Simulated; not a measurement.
# CH2LiO (charge +1): molecular dynamics

The plan is to follow the two partners and see whether they stay together, part or react. The start is relaxed first. Runs: 40 steps of 3 fs under a Langevin thermostat at 700 K; 40 steps of 2.5 fs at constant energy, with velocities drawn for 400 K; 100 steps of 0.5 fs at constant energy, with velocities drawn for 500 K. SMILES of the start: [Li+].C=O.

Program: an electronic-structure code. Level of theory: RHF/6-31G*. These are calculated values, not measurements.

## Step 1: Starting point

Bond lengths: Li1–O3 1.741 Å, C2–O3 1.211 Å, C2–H4 1.099 Å, C2–H5 1.099 Å. Angles: Li1–O3–C2 179.7°, O3–C2–H4 121.2°, O3–C2–H5 121.5°, H4–C2–H5 117.3°.

Coordinates:

```xyz
5

Li   -0.5049   -0.0249   -2.2928
C     0.1304    0.0057    0.5895
O    -0.1306   -0.0033   -0.5926
H    -0.6580    0.1262    1.3454
H     1.1631   -0.1037    0.9506
```

## Step 2: Relaxing the start

The input, input.yaml:

```yaml
crystal:
  periodic: [false, false, false]
  atoms:
    - { symbol: Li, position_ang: [-0.5049, -0.0249, -2.2928] }
    - { symbol: C, position_ang: [0.1304, 0.0057, 0.5895] }
    - { symbol: O, position_ang: [-0.1306, -0.0033, -0.5926] }
    - { symbol: H, position_ang: [-0.658, 0.1262, 1.3454] }
    - { symbol: H, position_ang: [1.1631, -0.1037, 0.9506] }
total_charge: 1
basis:
  gaussian: { orbitals: "6-31G*" }
hamiltonian:
  xc: hf
relax:
  f_tol: 0.02
  max_steps: 40
scf:
  lower_state_search: "off"
```

Started as:

```bash
> dft run input.yaml --threads 1 --pin off --max-ram 2048MiB --backend cpu --events-out ev --progress --plain --runs-dir out
```

The log of the run, cut to the lines that bear on the results:

```text
Warning: RAYON_NUM_THREADS=1 ignored (pool sized by the plan → 1); use --threads N
[...]
Functional definition: HF
[...]
521 factors; integrals over basis functions are off by at most 4.5e-4 eV
[...]
mean field -3297.08010164 eV, -121.1654588941 hartree, gradient 2.9e-6 eV, S^2 0.000000; 0 other end points of the search recorded, 0 dependent functions left out
[...]
reference -3297.08010164 eV, -121.1654588941 hartree; 9, 9 occupied and 40, 40 virtual orbitals, 521 factors
relax step   1: F+E_penalty+E_count = -3297.08010164 eV  Δ(F+E_penalty+E_count) = +0.000e0 eV  max|allowed force component| = 1.263e0 eV/Å  Δτ_max = 0.0000 Å  (18 SCF iters, accepted)
[...]
relax step   4: F+E_penalty+E_count = -3297.10696302 eV  Δ(F+E_penalty+E_count) = -2.454e-3 eV  max|allowed force component| = 6.622e-1 eV/Å  Δτ_max = 0.0230 Å  (16 SCF iters, accepted)
[...]
relax step   5: F+E_penalty+E_count = -3297.10908303 eV  Δ(F+E_penalty+E_count) = -2.120e-3 eV  max|allowed force component| = 1.358e-2 eV/Å  Δτ_max = 0.0045 Å  (15 SCF iters, accepted)
Total energy: -3297.10908303 eV, -121.1665239404 hartree
Atom 0 at    -0.512530    -0.027284    -2.331148 Å, force    -0.000856     0.001573    -0.004390 eV/Å
Atom 1 at     0.133134     0.007159     0.605341 Å, force     0.000082    -0.002915     0.008010 eV/Å
Atom 2 at    -0.125391    -0.003472    -0.569351 Å, force    -0.001209    -0.002474    -0.008850 eV/Å
Atom 3 at    -0.649580     0.125738     1.345012 Å, force     0.013578     0.000333     0.000270 eV/Å
Atom 4 at     1.154367    -0.102142     0.950246 Å, force    -0.011595     0.003483     0.004960 eV/Å
Dipole moment:    -0.221469    -0.014949    -1.008232 e Å
Checks for a lower state left out: stability, starts, cluster_reference, orbital_swaps, neighbouring_geometries, increment
```

Run time: 2.8 s. Hardware: 1 thread of Arm Neoverse V2, shared host; peak memory 0.1 GiB.

The steps of the relaxation:

```csv
step,energy from step 1 (eV),largest force component (eV/Å)
1,0.0000,1.2633
2,-0.0184,0.4253
3,-0.0244,0.3463
4,-0.0269,0.6622
5,-0.0290,0.0136
```

Step 1 is the start.

After: Bond lengths: Li1–O3 1.804 Å, C2–O3 1.203 Å, C2–H4 1.083 Å, C2–H5 1.083 Å. Angles: Li1–O3–C2 179.7°, O3–C2–H4 120.8°, O3–C2–H5 120.8°, H4–C2–H5 118.3°.

## Step 3: Run 1

40 steps of 3 fs under a Langevin thermostat at 700 K, from the relaxed start.

The input, input.yaml:

```yaml
crystal:
  periodic: [false, false, false]
  atoms:
    - { symbol: Li, position_ang: [-0.51253, -0.027284, -2.331148] }
    - { symbol: C, position_ang: [0.133134, 0.007159, 0.605341] }
    - { symbol: O, position_ang: [-0.125391, -0.003472, -0.569351] }
    - { symbol: H, position_ang: [-0.64958, 0.125738, 1.345012] }
    - { symbol: H, position_ang: [1.154367, -0.102142, 0.950246] }
total_charge: 1
basis:
  gaussian: { orbitals: "6-31G*" }
hamiltonian:
  xc: hf
md:
  timestep: 3.0
  n_steps: 40
  ensemble: nvt_langevin
  temperature: 700.0
  initial_velocities: maxwell_boltzmann
  seed: 204976
  friction: 0.001
scf:
  lower_state_search: "off"
```

Started as:

```bash
> dft run input.yaml --threads 1 --pin off --max-ram 2048MiB --backend cpu --events-out ev --progress --plain --runs-dir out
```

The log of the run, cut to the lines that bear on the results:

```text
Warning: RAYON_NUM_THREADS=1 ignored (pool sized by the plan → 1); use --threads N
[...]
[... 1 set-up line as earlier in the session ...]
[...]
521 factors; integrals over basis functions are off by at most 4.3e-4 eV
[...]
mean field -3297.10908304 eV, -121.1665239410 hartree, gradient 1.8e-6 eV, S^2 0.000000; 0 other end points of the search recorded, 0 dependent functions left out
[...]
reference -3297.10908304 eV, -121.1665239410 hartree; 9, 9 occupied and 40, 40 virtual orbitals, 521 factors
md step     0: t =     0.00 fs  T =   560.0 K  F+E_penalty+E_count = -3297.10908304 eV  E_kin = 0.361928 eV  (19 SCF iters)
[...]
md step    10: t =    30.00 fs  T =   979.7 K  F+E_penalty+E_count = -3296.13147708 eV  E_kin = 0.633154 eV  (20 SCF iters)
[...]
md step    20: t =    60.00 fs  T =  1194.5 K  F+E_penalty+E_count = -3287.05769173 eV  E_kin = 0.771976 eV  (24 SCF iters)
[...]
md step    30: t =    90.00 fs  T =   943.7 K  F+E_penalty+E_count = -3286.92611429 eV  E_kin = 0.609881 eV  (23 SCF iters)
[...]
md step    39: t =   117.00 fs  T =   696.7 K  F+E_penalty+E_count = -3286.86061265 eV  E_kin = 0.450252 eV  (25 SCF iters)
[...]
md step    40: t =   120.00 fs  T =   534.0 K  F+E_penalty+E_count = -3286.73466959 eV  E_kin = 0.345156 eV  (26 SCF iters)
Total energy: -3286.73466959 eV, -120.7852712787 hartree
Atom 0 at    -0.542029    -1.188942    -1.535091 Å, force    -0.025716    -0.169053    -0.088942 eV/Å
Atom 1 at     0.209013     0.653157     0.507285 Å, force    -1.065715    -2.008888    -0.995787 eV/Å
Atom 2 at     0.350228    -0.135399    -0.406897 Å, force     0.366537     2.320906     1.770174 eV/Å
Atom 3 at    -6.371477     3.913486     6.992772 Å, force     0.036872    -0.017215    -0.033198 eV/Å
Atom 4 at     0.795828     1.547976     0.792026 Å, force     0.688022    -0.125750    -0.652247 eV/Å
Dipole moment:    -1.703085     0.061897     0.446956 e Å
Checks for a lower state left out: stability, starts, cluster_reference, orbital_swaps, neighbouring_geometries, increment
```

Run time: 11 s. Hardware: 1 thread of Arm Neoverse V2, shared host; peak memory 0.074 GiB.

## Step 4: What the atoms did

One step in 3; energies are changes from step 0:

```csv
time (fs),T (K),potential energy change (meV/atom)
0.0,560,0.0
9.0,440,12.3
18.0,332,62.4
27.0,616,251.7
36.0,10290,953.1
45.0,2417,1875.7
54.0,1478,1990.8
63.0,1240,2002.7
72.0,939,2037.8
81.0,881,2054.3
90.0,944,2036.6
99.0,693,2070.6
108.0,583,2072.8
117.0,697,2049.7
120.0,534,2074.9
```

time (fs), T (K) and a bar:
```
      0.0        560 #
      6.0        292 
      9.0        440 
     15.0        375 
     21.0        375 
     27.0        616 #
     30.0        980 ##
     36.0      10290 ##############################
     42.0       3241 #########
     48.0       2022 #####
     51.0       1653 ####
     57.0       1227 ###
     63.0       1240 ###
     69.0        845 ##
     72.0        939 ##
     78.0        980 ##
     84.0        779 #
     90.0        944 ##
     93.0        770 #
     99.0        693 #
    105.0        782 #
    111.0        446 
    114.0        642 #
    120.0        534 #
```

Bonds that form or break, judged by distance (formed within 1.15 times the sum of covalent radii and held on average over 12 fs, broken when stretched by half; pairs already stretched at the start don't count as bonds):

```csv
time (fs),bond,event
36.0,C2–H4,breaks
```

## Step 5: Positions and forces

Extended XYZ, with forces in eV/Å:

```xyz
5
time_fs=15.0 T=375 dE=0.1991
Li   -0.506   -0.290   -2.381    0.104    0.140    0.479
C     0.129    0.085    0.616    0.688    0.680   -0.514
O    -0.136    0.063   -0.545   -0.173   -0.557   -1.606
H    -0.574    0.293    1.329   -2.294    0.255    1.672
H     1.098    0.020    1.012    1.675   -0.518   -0.031
5
time_fs=30.0 T=980 dE=0.9776
Li   -0.475   -0.503   -2.286    0.052    0.212    0.321
C     0.125    0.203    0.604   -2.436   -0.025    6.712
O    -0.153    0.119   -0.523   -0.896   -0.147   -3.330
H    -0.787    0.418    1.580    3.108   -0.417   -3.621
H     1.108   -0.043    0.992    0.172    0.378   -0.082
5
time_fs=45.0 T=2417 dE=9.3785
Li   -0.400   -0.656   -2.114   -0.235   -0.121   -0.492
C     0.240    0.214    0.535    0.043    0.650    2.999
O    -0.191    0.138   -0.540    0.432   -0.255   -1.086
H    -2.696    1.446    3.315    0.554   -0.248   -0.527
H     1.313    0.174    0.950   -0.794   -0.026   -0.894
5
time_fs=60.0 T=1194 dE=10.0514
Li   -0.375   -0.829   -2.062   -0.117    0.135    0.063
C     0.264    0.279    0.560    1.871    0.702    2.402
O    -0.141    0.131   -0.514   -1.471   -0.807   -3.000
H    -3.972    2.243    4.457    0.121   -0.056   -0.103
H     1.393    0.473    0.635   -0.404    0.026    0.637
5
time_fs=75.0 T=981 dE=10.1775
Li   -0.380   -0.980   -2.022   -0.035    0.265    0.297
C     0.299    0.380    0.556    0.303    0.683    3.203
O    -0.066    0.096   -0.500   -0.658   -1.076   -3.310
H    -4.883    2.879    5.262    0.077   -0.038   -0.065
H     1.284    0.839    0.792    0.312    0.166   -0.124
5
time_fs=90.0 T=944 dE=10.1830
Li   -0.401   -1.053   -1.898    0.012    0.104    0.156
C     0.283    0.492    0.571    0.372    0.694    0.942
O     0.071    0.003   -0.482    0.299   -0.021   -0.504
H    -5.562    3.327    5.944    0.055   -0.026   -0.045
H     1.149    1.249    0.790   -0.738   -0.752   -0.549
5
time_fs=105.0 T=782 dE=10.2214
Li   -0.459   -1.100   -1.703   -0.065   -0.179   -0.154
C     0.228    0.589    0.565   -0.099   -1.152   -1.723
O     0.223   -0.073   -0.453   -0.181    0.898    1.548
H    -6.040    3.646    6.525    0.041   -0.018   -0.034
H     1.016    1.357    0.629    0.304    0.452    0.363
5
time_fs=120.0 T=534 dE=10.3744
Li   -0.542   -1.189   -1.535   -0.026   -0.169   -0.089
C     0.209    0.653    0.507   -1.066   -2.009   -0.996
O     0.350   -0.135   -0.407    0.366    2.321    1.770
H    -6.372    3.913    6.993    0.037   -0.017   -0.033
H     0.796    1.548    0.792    0.688   -0.126   -0.652
```

On run 1: The temperature runs away to 10290 K: the integration has become unstable, and nothing after that is physical.

## Step 6: Run 2

40 steps of 2.5 fs at constant energy, with velocities drawn for 400 K, from the relaxed start.

Edit input.yaml of step 3 so:

```diff
@@ -14,9 +14,8 @@
 md:
-  timestep: 3.0
+  timestep: 2.5
   n_steps: 40
-  ensemble: nvt_langevin
-  temperature: 700.0
+  ensemble: nve
+  temperature: 400.0
   initial_velocities: maxwell_boltzmann
-  seed: 204976
-  friction: 0.001
+  seed: 736430
 scf:
```

Started as:

```bash
> dft run input.yaml --threads 1 --pin off --max-ram 2048MiB --backend cpu --events-out ev --progress --plain --runs-dir out
```

The log of the run, cut to the lines that bear on the results:

```text
Warning: RAYON_NUM_THREADS=1 ignored (pool sized by the plan → 1); use --threads N
[...]
[... 1 set-up line as earlier in the session ...]
[...]
521 factors; integrals over basis functions are off by at most 4.3e-4 eV
[...]
mean field -3297.10908304 eV, -121.1665239410 hartree, gradient 1.8e-6 eV, S^2 0.000000; 0 other end points of the search recorded, 0 dependent functions left out
[...]
reference -3297.10908304 eV, -121.1665239410 hartree; 9, 9 occupied and 40, 40 virtual orbitals, 521 factors
md step     0: t =     0.00 fs  T =   400.0 K  F+E_penalty+E_count = -3297.10908304 eV  E_kin = 0.155112 eV  conserved = -3296.95397104 eV  (19 SCF iters)
[...]
md step    10: t =    25.00 fs  T =   279.5 K  F+E_penalty+E_count = -3297.01236327 eV  E_kin = 0.108373 eV  conserved = -3296.90399043 eV  (20 SCF iters)
[...]
md step    39: t =    97.50 fs  T =   245.5 K  F+E_penalty+E_count = -3297.00331022 eV  E_kin = 0.095194 eV  conserved = -3296.90811672 eV  (19 SCF iters)
[...]
md step    40: t =   100.00 fs  T =   151.8 K  F+E_penalty+E_count = -3296.95664246 eV  E_kin = 0.058877 eV  conserved = -3296.89776545 eV  (21 SCF iters)
Total energy: -3296.95664246 eV, -121.1609218530 hartree
Atom 0 at    -0.440520     0.003693    -2.443723 Å, force     0.054156    -0.049550     0.604315 eV/Å
Atom 1 at     0.191255     0.025194     0.608883 Å, force    -2.999155     0.524774    -0.202274 eV/Å
Atom 2 at    -0.207782    -0.034613    -0.524659 Å, force     0.620458     0.013212    -0.737226 eV/Å
Atom 3 at    -0.493062     0.362872     1.372006 Å, force    -0.045037     0.207567     0.201916 eV/Å
Atom 4 at     1.117230    -0.273175     0.946758 Å, force     2.369578    -0.696003     0.133269 eV/Å
Dipole moment:    -0.077990     0.038547    -1.171542 e Å
Checks for a lower state left out: stability, starts, cluster_reference, orbital_swaps, neighbouring_geometries, increment
```

Run time: 10 s. Hardware: 1 thread of Arm Neoverse V2, shared host; peak memory 0.073 GiB.

## Step 7: Frames and traces

One step in 3; energies are changes from step 0:

```csv
time (fs),T (K),potential energy change (meV/atom),total energy change (meV/atom)
0.0,400,0.0,0.00
7.5,216,25.3,10.99
15.0,130,28.8,7.82
22.5,306,15.2,7.87
30.0,190,21.3,5.02
37.5,157,28.3,9.40
45.0,118,28.8,6.90
52.5,148,26.7,7.17
60.0,286,18.1,9.20
67.5,204,19.1,3.85
75.0,183,23.8,6.95
82.5,274,22.6,12.78
90.0,257,12.5,1.39
97.5,245,21.2,9.17
100.0,152,30.5,11.24
```

time (fs), T (K) and a bar:
```
      0.0        400 ##############################
      5.0        218 #############
      7.5        216 #############
     12.5        239 ###############
     17.5        198 ###########
     22.5        306 #####################
     25.0        279 ###################
     30.0        190 ###########
     35.0        213 #############
     40.0        152 #######
     42.5         73 
     47.5        189 ###########
     52.5        148 #######
     57.5        297 #####################
     60.0        286 ####################
     65.0        133 #####
     70.0        172 #########
     75.0        183 ##########
     77.5        168 #########
     82.5        274 ##################
     87.5        215 #############
     92.5        185 ##########
     95.0        210 #############
    100.0        152 #######
```

(Continued in part 2 of 2.)
